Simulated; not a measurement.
Input file:

```yaml
crystal:
  periodic: [false, false, false]
  atoms:
    - {symbol: B, position_ang: [0.000000, 0.000000, 1.119000]}
    - {symbol: Al, position_ang: [0.000000, 0.000000, -0.910400]}
    - {symbol: O, position_ang: [0.000000, 0.000000, -2.509300]}
    - {symbol: H, position_ang: [0.000000, 0.000000, 2.300700]}
basis:
  gaussian: {orbitals: cc-pVDZ}
total_charge: 1
magnetization: {spin_polarized: false, initial_magnetization: 2}
correlation: {method: fic_mrcisd_q, electrons: outside_noble_gas, active_space: {window: {electrons: 10, orbitals: 10}}}
```

```sh
$ dft run in.yaml --threads 1 --pin off --events-out ev --progress --plain --max-ram 2393MiB
```

Output:

```
486 factors; integrals over basis functions are off by at most 8.6e-4 eV
mean field evaluation 1: about -9274.6359 eV, gradient 7.9e1 eV
mean field evaluation 2: about -9274.6959 eV, gradient 7.9e1 eV
mean field evaluation 4: about -9283.7561 eV, gradient 4.5e1 eV
mean field evaluation 8: about -9296.7879 eV, gradient 1.3e0 eV
mean field evaluation 16: about -9296.8142 eV, gradient 1.1e-5 eV
mean field evaluation 32: about -9295.7059 eV, gradient 1.7e-6 eV
mean field evaluation 64: about -9296.8142 eV, gradient 5.1e-7 eV
mean field evaluation 96: about -9296.7998 eV, gradient 4.0e-1 eV
mean field evaluation 128: about -9296.7923 eV, gradient 1.9e0 eV
mean field evaluation 160: about -9289.1763 eV, gradient 4.0e1 eV
...
mean field -9296.81420004 eV, -341.6516202443 hartree, gradient 2.4e-6 eV, S^2 2.000000; 14 other end points of the search recorded, 0 dependent functions left out
reference -9296.81420004 eV, -341.6516202443 hartree; 14, 12 occupied and 37, 39 virtual orbitals, 486 factors
state -9299.57914145 eV, -341.7532299670 hartree
...
state -9299.57914145 eV, -341.7532299670 hartree; corrected -9304.23989914 eV, -341.9245096530 hartree
state -9299.11762553 eV, -341.7362695700 hartree
...
state -9299.11762553 eV, -341.7362695700 hartree; corrected -9304.23641535 eV, -341.9243816261 hartree
state -9299.57914145 eV, -341.7532299670 hartree; corrected -9304.23989914 eV, -341.9245096530 hartree
state -9299.30029702 eV, -341.7429826233 hartree
contracted CI cycle   1: correlation 0.00000000 eV, 0.0000000000 hartree, residual 2.07e1 eV
contracted CI cycle   2: correlation -4.39670239 eV, -0.1615758327 hartree, residual 3.76e0 eV
contracted CI cycle   3: correlation -4.58082031 eV, -0.1683420414 hartree, residual 1.07e0 eV
contracted CI cycle   4: correlation -4.59769022 eV, -0.1689619992 hartree, residual 3.69e-1 eV
contracted CI cycle   5: correlation -4.59967489 eV, -0.1690349345 hartree, residual 1.35e-1 eV
contracted CI cycle   6: correlation -4.59996357 eV, -0.1690455433 hartree, residual 6.07e-2 eV
contracted CI cycle   7: correlation -4.60001324 eV, -0.1690473687 hartree, residual 2.21e-2 eV
contracted CI cycle   8: correlation -4.60002003 eV, -0.1690476181 hartree, residual 8.87e-3 eV
contracted CI cycle   9: correlation -4.60002115 eV, -0.1690476591 hartree, residual 3.42e-3 eV
contracted CI cycle  10: correlation -4.60002131 eV, -0.1690476653 hartree, residual 1.31e-3 eV
state -9299.30029702 eV, -341.7429826233 hartree; corrected -9304.25220893 eV, -341.9249620294 hartree
state -9299.30029702 eV, -341.7429826233 hartree; corrected -9304.25220893 eV, -341.9249620294 hartree
WARN: the results are in doubt because another end's mean lies 0.279 eV lower, and its corrected mean 0.012 eV higher
Total energy: -9304.25220893 eV, -341.9249620294 hartree
In doubt: another end's mean lies 0.279 eV lower, and its corrected mean 0.012 eV higher
```

Ran on 1 thread of AMD EPYC 9R45, shared host: 65 s wall, 0.67 GiB peak host memory.
